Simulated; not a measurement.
Input file:

```yaml
crystal:
  periodic: [false, false, false]
  atoms:
    - {symbol: B, position_ang: [0.000000, 0.000000, -1.652467]}
    - {symbol: B, position_ang: [0.000000, 0.000000, -0.109467]}
    - {symbol: Si, position_ang: [0.000000, 0.000000, 1.761933]}
basis:
  gaussian: {orbitals: cc-pVTZ}
hamiltonian: {xc: {name: PBE0}}
```

```sh
$ dft run in.yaml --threads 1 --pin off --events-out ev --progress --plain --max-ram 4096MiB --backend cpu
```

Log:

```
708 factors; their error is unknown
mean field evaluation 1: about -9209.7428 eV, gradient 4.5e1 eV
mean field evaluation 2: about -9170.4730 eV, gradient 9.4e1 eV
mean field evaluation 4: about -9216.5023 eV, gradient 7.3e0 eV
mean field evaluation 8: about -9216.7061 eV, gradient 1.1e-1 eV
mean field evaluation 16: about -9216.7387 eV, gradient 1.7e-4 eV
mean field evaluation 32: about -9216.8774 eV, gradient 1.3e-4 eV
mean field -9216.87743654 eV, -338.7139983691 hartree, gradient 1.1e-5 eV, S^2 0.000000; 9 other end points of the search recorded, 0 dependent functions left out
reference -9216.87745677 eV, -338.7139991125 hartree; 12, 12 occupied and 82, 82 virtual orbitals, 708 factors
Total energy: -9216.87745677 eV, -338.7139991125 hartree
```

Ran on 1 thread of AMD EPYC 7R13, shared host: 3.4 s wall, 0.14 GiB peak host memory.
